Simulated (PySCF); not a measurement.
Predicted microwave data (CAM-B3LYP/def2-SVPD in PySCF (dipole) on a GFN2-xTB geometry, gas phase) for one isomer of C4H10O2:

- Rotational constants: A = 7853, B = 1853, C = 1716 MHz
- Dipole components: |μa| = 0.21 D, |μb| = 0.28 D, |μc| = 0.01 D
- Inertial defect: -42.56 u·Å²
- κ: -0.96

Task: Which candidate fits, each taken in the one conformer that was computed?
A. `[CH3:1][CH2:2][O:3][CH2:4][O:5][CH3:6]` with C1–C2–O3–C4 -179°, C2–O3–C4–O5 68°, O3–C4–O5–C6 67°
B. `[CH3:1][O:2][CH2:3][CH2:4][CH2:5][OH:6]` with C1–O2–C3–C4 -178°, O2–C3–C4–C5 66°, C3–C4–C5–O6 180°, C4–C5–O6–H 61° (3-methoxy-1-propanol)

Result: A. It is CCOCOC, a near-prolate asymmetric top, point group C1. The candidates at the same level (rigid rotor, commonest isotopes):

| SMILES | A (MHz) | B (MHz) | C (MHz) | μa (D) | μb (D) | μc (D) | Δ (u·Å²) | point group | rotor |
| --- | --- | --- | --- | --- | --- | --- | --- | --- | --- |
| CCOCOC | 7853 | 1853 | 1716 | 0.21 | 0.28 | 0.01 | -42.56 | C1 | near-prolate asymmetric top |
| COCCCO | 10531 | 1465 | 1375 | 2.13 | 0.81 | 0.27 | -25.47 | C1 | near-prolate asymmetric top |

`COCCCO` has A 34 % too high. No structure here is proved a minimum.

Cost: two timed runs behind this (TDDFT CAM-B3LYP/def2-SVPD; inputs of 16 atoms) needed 38 s of wall time each, on one thread of Intel Xeon Platinum 8488C (where recorded). Some hosts were shared with other jobs.
